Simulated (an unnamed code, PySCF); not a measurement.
Species: C$_{4}$H$_{9}$O, charge 0, multiplicity 2. It need not be the lowest isomer of its formula. SMILES: [CH2]C(O)CC
Geometry from a B3LYP-D3(BJ)/def2-TZVP (unnamed code) optimisation:
```
C
H 1 1.0945
H 1 1.0956 2 106.42
C 1 1.5238 2 110.19 3 119.52
H 4 1.0899 1 110.78 2 179.00
H 4 1.0912 5 108.36 1 -122.14
H 4 1.0927 5 107.69 6 -116.37
C 1 1.5311 2 108.13 3 -116.30
H 8 1.0999 1 108.08 2 -67.95
O 8 1.4375 9 103.11 1 118.43
H 10 0.9651 8 107.45 9 169.63
C 8 1.4838 9 109.66 10 118.18
H 12 1.0814 8 121.47 9 102.88
H 12 1.0816 13 118.86 8 174.41
```
Charge 0, spin multiplicity 2.


Wanted: enthalpy of formation at 298 K (from the atomisation energy, B3LYP-D3(BJ)/def2-TZVP harmonic zero-point and thermal terms from PySCF, and the atoms' enthalpies of formation in the G2/97 table; no spin-orbit terms, and no core term in the frozen-core levels), in eV. Valence correlation only, unless marked. Open shells are spin-unrestricted. No spin-orbit coupling. Non-relativistic. The coupled-cluster limit lacks core correlation, which all-electron functionals hold. CBS marks a two-point X^-3 extrapolation of the correlation energy; Hartree-Fock from the larger set.

```tsv
level	program	enthalpy of formation at 298 K (eV)	minus last row
HF/6-31G*	unnamed code	13.74	14.51
revPBE/def2-TZVPD	unnamed code	0.15	0.92
PBE0/def2-QZVPP	unnamed code	-1.04	-0.27
B2PLYP/def2-TZVPD	unnamed code	-0.08	0.69
CCSD/STO-3G	unnamed code	-1.06	-0.29
CCSD(T)/6-31G*	unnamed code	4.09	4.86
CCSD(T)/CBS(cc-pVTZ,cc-pVQZ)	unnamed code	-0.77	0.00
```
